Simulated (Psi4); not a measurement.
# PH2 (SMILES [PH2]): UBLYP/cc-pVTZ

Aim: the energy change on altering one bond length of PH2 at UBLYP/cc-pVTZ, from 2 runs. 

The results are computed with Psi4 1.11.

1 further run of the same task is left out (set aside as unsound or not needed).

### Step 1. Starting point

PH2 has 3 atoms, charge 0, and is taken as a doublet. As SMILES, `[PH2]`. The coordinates come from a PBE0-D4/def2-TZVP relaxation.

Bond lengths: P1–H2 1.424 Å, P1–H3 1.424 Å. Angles: H2–P1–H3 91.5°.

### Step 2. Energy and gradient at UBLYP/cc-pVTZ

Contents of job.in:

```
memory 1.6 GB

molecule system {
  0 2
  P      0.525730    -0.309370     0.258210
  H      0.114640     1.051490     0.176750
  H     -0.640370    -0.742120    -0.434970
  symmetry c1
  no_reorient
  no_com
}

set globals {
  basis                cc-pVTZ
  reference            uks
  puream               true
  e_convergence        1e-09
  d_convergence        1e-08
  scf_type             pk
  dft_radial_points    99
  dft_spherical_points 590
  maxiter              100
}

gradient("blyp")
```

On the command line:

```sh
$ psi4 job.in job.out -n 1
```

job.out:

```text
[...]
  Running in c1 symmetry.
[...]
  Nuclear repulsion =   11.408385682516982
[...]
  Multiplicity = 2
[...]
  Nalpha       = 9
  Nbeta        = 8
[...]
    Number of basis functions: 62
[...]
   @UKS iter   1:  -342.45452441564606   -2.16534e-01   5.50664e-03 ADIIS/DIIS
[...]
   @UKS iter   9:  -342.51312440270766   -1.60867e-11   9.85958e-09 DIIS
[...]
   @S^2 Observed:                7.538844402E-01
[...]
    Orbital Energies [Eh]
    ---------------------
    Alpha Occupied:
       1A    -76.407900     2A     -6.320331     3A     -4.549943
       4A     -4.544663     5A     -4.541268     6A     -0.570912
       7A     -0.343421     8A     -0.271179     9A     -0.210400
    Alpha Virtual:
      10A     -0.002276    11A      0.011533    12A      0.158688
      13A      0.166157    14A      0.223914    15A      0.224016
      16A      0.231392    17A      0.240358    18A      0.247639
      19A      0.324986    20A      0.381167    21A      0.474358
      22A      0.546803    23A      0.737418    24A      0.775209
      25A      0.803445    26A      0.850372    27A      1.002043
[...]
  @UKS Final Energy:  -342.51312440270766
   => Energetics <=
    Nuclear Repulsion Energy =             11.4083856825169825
    One-Electron Energy =                -495.5470020124973871
    Two-Electron Energy =                 165.5346762639643146
    DFT Exchange-Correlation Energy =     -23.9091843366915917
    Empirical Dispersion Energy =           0.0000000000000000
    VV10 Nonlocal Energy =                  0.0000000000000000
    Total Energy =                       -342.5131244027076605
[...]
 Multipole Moments:
 ------------------------------------------------------------------------------------
     Multipole            Electronic (a.u.)      Nuclear  (a.u.)        Total (a.u.)
 ------------------------------------------------------------------------------------
 L = 1.  Multiply by 2.5417464519 to convert [e a0] to [Debye]
 Dipole X            :        -14.0778165           13.9088000           -0.1690165
 Dipole Y            :          8.2842007           -8.1847440            0.0994567
 Dipole Z            :         -6.9142407            6.8312277           -0.0830130
 Magnitude           :                                                    0.2129539
[...]
  -Total Gradient:
     Atom            X                  Y                   Z
    ------   -----------------  -----------------  -----------------
       1       -0.005312562882     0.003125115945    -0.002609394638
       2        0.001419495740    -0.004499781996     0.000302732312
       3        0.003893235651     0.001374566947     0.002306745096
[...]
```

It took 13 s on 1 thread of Intel Xeon at 2.70GHz, shared host; peak memory 0.73 GiB.

### Step 3. The distorted shape

Contents of input.json:

```json
{
  "schema_name": "qcschema_input",
  "schema_version": 1,
  "molecule": {
    "schema_name": "qcschema_molecule",
    "schema_version": 2,
    "symbols": ["P", "H", "H"],
    "geometry": [1.92568005, -3.67053221, 0.67266691, 0.2166382, 1.98702812, 0.33400909, -0.27792958, -4.4883112, -0.63725344],
    "molecular_charge": 0,
    "molecular_multiplicity": 2,
    "fix_symmetry": "c1",
    "fix_com": true,
    "fix_orientation": true
  },
  "driver": "gradient",
  "model": {
    "method": "blyp",
    "basis": "cc-pVTZ"
  },
  "keywords": {
    "reference": "uks",
    "puream": true,
    "e_convergence": 1e-09,
    "d_convergence": 1e-08,
    "scf_type": "pk",
    "dft_radial_points": 99,
    "dft_spherical_points": 590,
    "maxiter": 100,
    "scf_properties": ["LOWDIN_CHARGES", "MAYER_INDICES", "MULLIKEN_CHARGES"]
  }
}
```

On the command line:

```sh
$ psi4 --qcschema input.json -n 1 --memory 1600MB
```

stdout, cut to the lines that bear on the results:

```text
[...]
  Running in c1 symmetry.
[...]
  Nuclear repulsion =    8.260673033307752
[...]
  Multiplicity = 2
[...]
  Nalpha       = 9
  Nbeta        = 8
[...]
    Number of basis functions: 62
[...]
   @UKS iter   1:  -342.23986976614555   -1.91112e-01   6.84787e-03 DIIS/ADIIS
[...]
   @UKS iter  26:  -342.39165329528754   -1.87583e-12   1.03627e-09 DIIS
[...]
   @S^2 Observed:                1.563314838E+00
[...]
  @UKS Final Energy:  -342.39165329528754
   => Energetics <=
    Nuclear Repulsion Energy =              8.2606730333077518
    One-Electron Energy =                -489.0177546295635125
    Two-Electron Energy =                 162.1870750722723074
    DFT Exchange-Correlation Energy =     -23.8216467713040778
    Empirical Dispersion Energy =           0.0000000000000000
    VV10 Nonlocal Energy =                  0.0000000000000000
    Total Energy =                       -342.3916532952875400
[...]
 Multipole Moments:
 ------------------------------------------------------------------------------------
     Multipole            Electronic (a.u.)      Nuclear  (a.u.)        Total (a.u.)
 ------------------------------------------------------------------------------------
 L = 1.  Multiply by 2.5417464519 to convert [e a0] to [Debye]
 Dipole X            :        -28.9140614           28.8239094           -0.0901520
 Dipole Y            :         57.3362952          -57.5592662           -0.2229711
 Dipole Z            :         -9.8607496            9.7867593           -0.0739903
 Magnitude           :                                                    0.2516308
[...]
  Mulliken Charges: (a.u.)
   Center  Symbol    Alpha    Beta     Spin     Total
       1     P     8.46616  6.52952  1.93664  0.00431
       2     H     0.06489  0.96323 -0.89835 -0.02812
       3     H     0.46895  0.50724 -0.03830  0.02381
[...]
  -Total Gradient:
     Atom            X                  Y                   Z
    ------   -----------------  -----------------  -----------------
       1       -0.003300512401    -0.009975703080    -0.002903937266
       2       -0.002328161300     0.008508651378    -0.000375056022
       3        0.005628610151     0.001467031587     0.003278955884
[...]
```

The result, in JSON:

```text
{
 "driver": "gradient",
 "model": {
  "method": "blyp",
  "basis": "cc-pVTZ"
 },
 "success": true,
 "return_result": [-0.003300512400673361, -0.00997570308024593, -0.002903937266120135, -0.0023281612995142836, 0.008508651377998493, -0.0003750560219297623, 0.005628610151304392, 0.001467031587407179, 0.0032789558844782407],
 "properties": {
  "calcinfo_nbasis": 62,
  "calcinfo_nmo": 62,
  "calcinfo_nalpha": 9,
  "calcinfo_nbeta": 8,
  "calcinfo_natom": 3,
  "nuclear_repulsion_energy": 8.260673033307752,
  "return_energy": -342.39165329528754,
  "return_gradient": [-0.003300512400673361, -0.00997570308024593, -0.002903937266120135, -0.0023281612995142836, 0.008508651377998493, -0.0003750560219297623, 0.005628610151304392, 0.001467031587407179, 0.0032789558844782407],
  "scf_one_electron_energy": -489.0177546295635,
  "scf_two_electron_energy": 162.1870750722723,
  "scf_xc_energy": -23.821646771304078,
  "scf_dipole_moment": [-0.09015203847937059, -0.22297106841241998, -0.07399025227127254],
  "scf_total_energy": -342.39165329528754,
  "scf_total_gradient": [-0.003300512400673361, -0.00997570308024593, -0.002903937266120135, -0.0023281612995142836, 0.008508651377998493, -0.0003750560219297623, 0.005628610151304392, 0.001467031587407179, 0.0032789558844782407],
  "scf_iterations": 26
 }
}
```

It took 20 s on 1 thread of Intel Xeon at 2.70GHz, shared host; peak memory 0.69 GiB.

### Step 4. Results

At UBLYP/cc-pVTZ:

```
                                                         quantity          value
                                        first shape: total energy  -342.51312 Eh
                                       first shape: dipole moment         0.54 D
                  first shape: HOMO energy (highest over α and β)       -5.73 eV
                   first shape: LUMO energy (lowest over α and β)       -4.15 eV
                                                first shape: ⟨S²⟩          0.754
                            first shape: largest force on an atom     0.344 eV/Å
                                    distorted shape: total energy  -342.39165 Eh
                                   distorted shape: dipole moment         0.64 D
              distorted shape: HOMO energy (highest over α and β)       -5.96 eV
               distorted shape: LUMO energy (lowest over α and β)       -4.14 eV
                                            distorted shape: ⟨S²⟩          1.563
                        distorted shape: largest force on an atom     0.561 eV/Å
energy change with the P1–H2 bond stretched from 1.424 to 3.133 Å       3.305 eV
```

With the P1–H2 bond stretched from 1.424 to 3.133 Å the energy rises by 3.31 eV (319 kJ/mol). The first shape isn't relaxed at this level, so the change isn't measured from a minimum. The largest force (first shape) is 0.34 eV/Å: the shape isn't a stationary point for this species at this level. ⟨S²⟩ (distorted shape) is 1.56 where a pure doublet has 0.75: the reference is spin-contaminated.
